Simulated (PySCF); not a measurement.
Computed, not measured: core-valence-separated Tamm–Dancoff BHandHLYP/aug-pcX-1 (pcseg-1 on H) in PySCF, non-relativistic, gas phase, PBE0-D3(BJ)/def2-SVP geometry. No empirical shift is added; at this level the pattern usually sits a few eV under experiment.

Main lines of an unknown, eV (oscillator strength): C K: 283.1 (0.080), 285.5 (0.013), 285.7 (0.039), 286.2 (0.028), 286.3 (0.092); O K: 528.5 (0.053). Listed: the first five lines at most of each edge with a tenth or more of its strongest line's intensity; roots within 0.03 eV on the same or equivalent atoms are summed. Only the lowest roots were sought, and the top ones are left out.

Question: Which candidate gives them?
A. `CC(C)(C)C=O`
B. `CCO/C=C/C`
C. `C=C(C)COC`
D. `C[C@H]1CCOC1`

Answer: A. 

- `CC(C)(C)C=O`: C K: 283.1 (0.080), 285.5 (0.013), 285.7 (0.039), 286.2 (0.028), 286.3 (0.092); O K: 528.5 (0.053). First C line listed at 283.1 eV, hole on the aldehyde carbon (1s→π*); first O line listed at 528.5 eV, hole on the aldehyde oxygen (1s→π*).
- `C=C(C)COC`: C K: 282.7 (0.056), 282.8 (0.066), 285.6 (0.007), 285.6 (0.009), 286.1 (0.028); O K: 533.5 (0.011), 533.9 (0.008), 534.2 (0.018), 534.5 (0.004), 535.1 (0.005). First C line listed at 282.7 eV, hole on the terminal =CH2 carbon (1s→π*); first O line listed at 533.5 eV, hole on the ether oxygen.
- `C/C=C/OCC`: C K: 283.3 (0.057), 284.5 (0.070), 285.4 (0.009), 285.5 (0.007), 285.6 (0.015); O K: 533.8 (0.016), 534.5 (0.019), 535.2 (0.004), 535.4 (0.003), 535.8 (0.009). First C line listed at 283.3 eV, hole on the alkene CH carbon (1s→π*); first O line listed at 533.8 eV, hole on the ether oxygen.
- `C[C@H]1CCOC1`: C K: 285.3 (0.009), 285.5 (0.016), 285.7 (0.018), 285.9 (0.027), 286.0 (0.028); O K: 534.0 (0.023), 534.1 (0.010), 534.6 (0.005), 534.9 (0.016), 535.2 (0.004). First C line listed at 285.3 eV, hole on the methyl carbon; first O line listed at 534.0 eV, hole on the cyclic ether oxygen.

One conformer each; other structures than these candidates weren't tested.

Shape of the structure used: `[CH3:1][C:2]([CH3:3])([CH3:4])[CH:5]=[O:6]`: C1–C2–C5–O6 0°.

Run times: 4 timed runs behind this (inputs of 16 atoms) took 10 to 66 s of wall time each, on one thread of AMD EPYC 9R45 or Arm Neoverse V1 (where recorded). Some hosts were shared with other jobs.
